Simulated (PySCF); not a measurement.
## Highest orbital energy against ionisation energy along the halogens

Calculated with PySCF 2.14, no spin-orbit coupling. Each cell gives −ε(HOMO) / ΔSCF in eV; NIST values include spin-orbit coupling, (s) semi-empirical, (t) theoretical.

```
                                                          species              UHF              LDA              PBE             PBE0           r2SCAN  NIST (lowest levels)
                                F (def2-QZVPPD, non-relativistic)  18.498 / 15.651  10.360 / 17.954  10.301 / 17.649  12.562 / 17.440  10.782 / 17.532                17.423
                               Cl (def2-QZVPPD, non-relativistic)  13.084 / 11.764   8.206 / 13.201   8.131 / 12.968   9.602 / 12.953   8.460 / 13.002                12.968
                               Br (def2-QZVPPD, non-relativistic)  11.816 / 10.749   7.599 / 12.103   7.473 / 11.821   8.790 / 11.828   7.793 / 11.888                11.814
 I (def2-QZVPPD with the def2 core potential (28 electrons), ECP)   10.421 / 9.545   6.870 / 10.796   6.727 / 10.510   7.876 / 10.534   7.004 / 10.543                10.451
At (def2-QZVPPD with the def2 core potential (60 electrons), ECP)    9.775 / 8.972   6.527 / 10.259    6.350 / 9.947    7.424 / 9.958    6.600 / 9.923                 9.318
```

How far is −ε(HOMO) from ΔSCF on average for each method, and why?

UHF 1.38 eV; LDA -4.95 eV; PBE -4.78 eV; PBE0 -3.29 eV; r2SCAN -4.45 eV. Hartree-Fock orbital energies lack relaxation and so exceed the ΔSCF value; semilocal functionals have convex E(N) from self-interaction, so their HOMO lies far too high; exact exchange moves hybrids part of the way back.

Time and hardware: 5 of the runs behind this (PySCF) took 0.3 to 1.5 s of wall time each (median 0.65 s), on one thread of Arm Neoverse V1. The hosts were shared with other jobs, which can slow a run. Work shared with other runs, such as the integrals, isn't counted.
